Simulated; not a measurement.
**1T (CdI2-type) HfTe₂ (structure not from a measured cell)**

Calculation: PBE-D3(BJ) (plane waves, PAW).

Settings: plane-wave cutoff 500 eV, scalar-relativistic PAW data made under PBE.

Cell: relaxed at this level.

| Quantity | Result |
|---|---|
| equilibrium volume per atom | 28.67 Å³/atom |
| lattice constant a | 3.888 Å |
| lattice parameter c | 6.568 Å |

Note: the relaxation could not lower the start's symmetry, so the cell can be a saddle point above a distorted one.

Spin–orbit coupling is not included.

The computed numbers hold no vibrational or temperature effects.
